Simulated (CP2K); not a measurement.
# CH6Si (methylsilane): a chain of runs

Aim: a single-point energy (RPA@PBE/ccGRB-D), then the energy (RPA@PBE/ccGRB-D), then a single-point energy (RPA@PBE/ccGRB-D), then the energy (RPA@PBE/ccGRB-D), then a single-point energy (RPA@PBE/ccGRB-D), then the energy (RPA@PBE/ccGRB-D) of CH6Si (methylsilane). The setting varied is the ngrids. 

Program for the calculation: CP2K 2026.2.

### Step 1. Starting point

The species is CH6Si (8 atoms), meant as a singlet with charge 0. SMILES: `C[SiH3]`. The coordinates come from a GFN2-xTB relaxation.

Bond lengths: C1–Si2 1.896 Å, C1–H3 1.086 Å, C1–H4 1.087 Å, C1–H5 1.087 Å, Si2–H6 1.465 Å, Si2–H7 1.465 Å, Si2–H8 1.465 Å. Some angles: C1–Si2–H6 109.6°, C1–Si2–H7 109.5°, C1–Si2–H8 109.5°, Si2–C1–H3 111.3°, Si2–C1–H4 111.3°, Si2–C1–H5 111.3°, H6–Si2–H7 109.4°, H6–Si2–H8 109.4°, H7–Si2–H8 109.4°, H3–C1–H4 107.6°.

### Step 2. A single-point energy at RPA@PBE/ccGRB-D (density fitting, core potential, minimax 1, ngrids 1, quadrature points 10) (run 1)

run.inp reads:

```
&GLOBAL
   PROJECT_NAME run
   RUN_TYPE ENERGY
   PRINT_LEVEL MEDIUM
&END GLOBAL

&FORCE_EVAL
   METHOD Quickstep
   &DFT
      BASIS_SET_FILE_NAME BASIS_ccGRB_UZH
      POTENTIAL_FILE_NAME POTENTIAL_UZH
      AUTO_BASIS RI_AUX MEDIUM
      SORT_BASIS EXP
      CHARGE 0
      MULTIPLICITY 1
      &QS
         METHOD GPW
         EPS_DEFAULT 1.0E-10
      &END QS
      &MGRID
         CUTOFF 400
         REL_CUTOFF 50
         NGRIDS 1
      &END MGRID
      &POISSON
         PERIODIC NONE
         POISSON_SOLVER WAVELET
      &END POISSON
      &SCF
         SCF_GUESS ATOMIC
         EPS_SCF 1.0E-06
         MAX_SCF 40
         &OT ON
            MINIMIZER DIIS
            PRECONDITIONER FULL_ALL
         &END OT
         &OUTER_SCF
            EPS_SCF 1.0E-06
            MAX_SCF 5
         &END OUTER_SCF
      &END SCF
      &XC
         &XC_FUNCTIONAL PBE
         &END XC_FUNCTIONAL
         &WF_CORRELATION
            &RI_RPA
               QUADRATURE_POINTS 10
               MINIMAX_QUADRATURE T
               &HF
                  FRACTION 1
                  &SCREENING
                     EPS_SCHWARZ 1.0E-09
                     SCREEN_ON_INITIAL_P F
                  &END SCREENING
                  &INTERACTION_POTENTIAL
                     POTENTIAL_TYPE COULOMB
                  &END INTERACTION_POTENTIAL
                  &MEMORY
                     MAX_MEMORY 1050
                  &END MEMORY
               &END HF
            &END RI_RPA
            MEMORY 900
            &INTEGRALS
               ERI_METHOD OS
            &END INTEGRALS
            &LOW_SCALING
            &END LOW_SCALING
         &END WF_CORRELATION
      &END XC
      &PRINT
         &MOMENTS
            PERIODIC F
            REFERENCE COM
            MAX_MOMENT 1
         &END MOMENTS
         &MO_CUBES
            NLUMO 3
            NHOMO -1
            WRITE_CUBE F
         &END MO_CUBES
         &HIRSHFELD OFF
         &END HIRSHFELD
      &END PRINT
   &END DFT
   &SUBSYS
      &CELL
         ABC [angstrom] 10.4 10.4 10.4
         PERIODIC NONE
      &END CELL
      &COORD
         C      4.839090     5.612760     4.195590
         Si     5.187420     5.152320     6.001350
         H      3.787370     5.489520     3.952880
         H      5.408820     4.988670     3.512430
         H      5.103890     6.647040     3.993920
         H      4.400610     6.013140     6.887570
         H      6.612630     5.333590     6.286480
         H      4.819850     3.752960     6.230030
      &END COORD
      &KIND C
         BASIS_SET ccGRB-D-q4
         POTENTIAL GTH-PBE-q4
      &END KIND
      &KIND Si
         BASIS_SET ccGRB-D-q4
         POTENTIAL GTH-PBE-q4
      &END KIND
      &KIND H
         BASIS_SET ccGRB-D-q1
         POTENTIAL GTH-PBE-q1
      &END KIND
   &END SUBSYS
&END FORCE_EVAL
```

On the command line:

```console
$ OMP_NUM_THREADS=1 cp2k.psmp run.inp > run.out
```

The program printed:

```text
CP2K| version string:                                       CP2K version 2026.2
[...]
 GLOBAL| Method name                                                        CP2K
[...]
 GLOBAL| Run type                                                         ENERGY
[...]
 DFT| Spin restricted Kohn-Sham (RKS) calculation                            RKS
 DFT| Multiplicity                                                             1
[...]
 DFT| Charge                                                                   0
[...]
 FUNCTIONAL| PBE:
 QS| Method:                                                                 GPW
[...]
 QS| Density cutoff [a.u.]:                                                200.0
[...]
 QS| Relative density cutoff [a.u.]:                                        25.0
[...]
                             - Atoms:                                          8
[...]
                             - Spherical basis functions:                     56
[...]
 Number of electrons:                                                         14
[...]
     1 OT DIIS     0.15E+00    3.2     0.22019578       -11.9349791198 -1.19E+01
[...]
    21 OT DIIS     0.15E+00    2.1     0.00000038       -13.1141418962 -1.68E-11
  *** SCF run converged in    21 steps ***
[...]
  Overlap energy of the core charge distribution:               0.00000110508008
  Self energy of the core charge distribution:                -32.02793269167362
  Core Hamiltonian energy:                                      9.18057123540842
  Hartree energy:                                              14.78566690313054
  Exchange-correlation energy:                                 -5.05244844812465
  Total energy:                                               -13.11414189617924
[...]
                     Mulliken Population Analysis
 #  Atom  Element  Kind  Atomic population                           Net charge
       1     C        1          4.208156                             -0.208156
       2     Si       2          3.859780                              0.140220
       3     H        3          0.928935                              0.071065
       4     H        3          0.928979                              0.071021
       5     H        3          0.928962                              0.071038
       6     H        3          1.048387                             -0.048387
       7     H        3          1.048406                             -0.048406
       8     H        3          1.048396                             -0.048396
 # Total charge                             14.000000                 -0.000000
[...]
  Dipole moment [Debye]
    X= -0.1107896E+00 Y=  0.1454278E+00 Z= -0.5700150E+00  Total=      0.5986156
[...]
 HOMO - LUMO gap [eV] :    8.362349
[...]
 ENERGY| Total FORCE_EVAL ( QS ) energy [hartree]            -13.207698862637217
[...]
```

Wall time 55 s (1 thread of AMD EPYC 7B13 (Zen 3), shared host); peak memory 0.81 GiB.

### Step 3. A single-point energy at RPA@PBE/ccGRB-D (density fitting, core potential, minimax 1, ngrids 2, quadrature points 10) (run 2)

gas.inp reads:

```
&global
 project gas
 run_type ENERGY
 print_level MEDIUM
&end global

&force_eval
 method QS
 &dft
  basis_set_file_name BASIS_ccGRB_UZH
  potential_file_name POTENTIAL_UZH
  auto_basis RI_AUX MEDIUM
  sort_basis EXP
  &qs
   method GPW
   eps_default 1.0E-10
  &end qs
  &mgrid
   cutoff 400
   rel_cutoff 50
   ngrids 2
  &end mgrid
  &poisson
   periodic NONE
   poisson_solver WAVELET
  &end poisson
  &scf
   scf_guess ATOMIC
   eps_scf 1.0E-06
   max_scf 40
   &ot
    minimizer DIIS
    preconditioner FULL_ALL
   &end ot
   &outer_scf
    eps_scf 1.0E-06
    max_scf 5
   &end outer_scf
  &end scf
  &xc
   &xc_functional PBE
   &end xc_functional
   &wf_correlation
    &ri_rpa
     quadrature_points 10
     minimax_quadrature T
     &hf
      fraction 1
      &screening
       eps_schwarz 1.0E-09
      &end screening
      &memory
       max_memory 1050
      &end memory
     &end hf
    &end ri_rpa
    memory 900
    &integrals
     eri_method OS
    &end integrals
    &low_scaling
    &end low_scaling
   &end wf_correlation
  &end xc
  # extra output
  &print
   &moments
    periodic F
    reference COM
    max_moment 1
   &end moments
   &mo_cubes
    nlumo 3
    nhomo -1
    write_cube F
   &end mo_cubes
   &hirshfeld OFF
   &end hirshfeld
  &end print
 &end dft
 # atoms, cell and kinds
 &subsys
  # vacuum box
  &cell
   abc 10.4 10.4 10.4
   periodic NONE
  &end cell
  &coord
   C      4.839090     5.612760     4.195590
   Si     5.187420     5.152320     6.001350
   H      3.787370     5.489520     3.952880
   H      5.408820     4.988670     3.512430
   H      5.103890     6.647040     3.993920
   H      4.400610     6.013140     6.887570
   H      6.612630     5.333590     6.286480
   H      4.819850     3.752960     6.230030
  &end coord
  &kind C
   basis_set ccGRB-D-q4
   potential GTH-PBE-q4
  &end kind
  &kind Si
   basis_set ccGRB-D-q4
   potential GTH-PBE-q4
  &end kind
  &kind H
   basis_set ccGRB-D-q1
   potential GTH-PBE-q1
  &end kind
 &end subsys
&end force_eval
```

On the command line:

```console
$ OMP_NUM_THREADS=1 cp2k.psmp -i gas.inp > gas.out 2>&1
```

The program printed, cut to the lines that bear on the results:

```text
CP2K| version string:                                       CP2K version 2026.2
[...]
 GLOBAL| Method name                                                        CP2K
[...]
 GLOBAL| Run type                                                         ENERGY
[...]
 DFT| Spin restricted Kohn-Sham (RKS) calculation                            RKS
 DFT| Multiplicity                                                             1
[...]
 DFT| Charge                                                                   0
[...]
 FUNCTIONAL| PBE:
 QS| Method:                                                                 GPW
[...]
 QS| Density cutoff [a.u.]:                                                200.0
[...]
 QS| Relative density cutoff [a.u.]:                                        25.0
[...]
                             - Atoms:                                          8
[...]
                             - Spherical basis functions:                     56
[...]
 Number of electrons:                                                         14
[...]
     1 OT DIIS     0.15E+00    3.2     0.22019578       -11.9349791197 -1.19E+01
[...]
    21 OT DIIS     0.15E+00    2.0     0.00000038       -13.1141418962 -1.68E-11
  *** SCF run converged in    21 steps ***
[...]
  Overlap energy of the core charge distribution:               0.00000110508008
  Self energy of the core charge distribution:                -32.02793269167362
  Core Hamiltonian energy:                                      9.18057123539620
  Hartree energy:                                              14.78566690316682
  Exchange-correlation energy:                                 -5.05244844815457
  Total energy:                                               -13.11414189618510
[...]
                     Mulliken Population Analysis
 #  Atom  Element  Kind  Atomic population                           Net charge
       1     C        1          4.208156                             -0.208156
       2     Si       2          3.859780                              0.140220
       3     H        3          0.928935                              0.071065
       4     H        3          0.928979                              0.071021
[...]
  Dipole moment [Debye]
    X= -0.1107896E+00 Y=  0.1454278E+00 Z= -0.5700150E+00  Total=      0.5986156
[...]
 HOMO - LUMO gap [eV] :    8.362349
[...]
 ENERGY| Total FORCE_EVAL ( QS ) energy [hartree]            -13.207698862596494
[...]
```

Run time: 50 s. Hardware: 1 thread of AMD EPYC 7B13 (Zen 3), shared host; peak memory 0.84 GiB.

(Continued in part 2 of 2.)
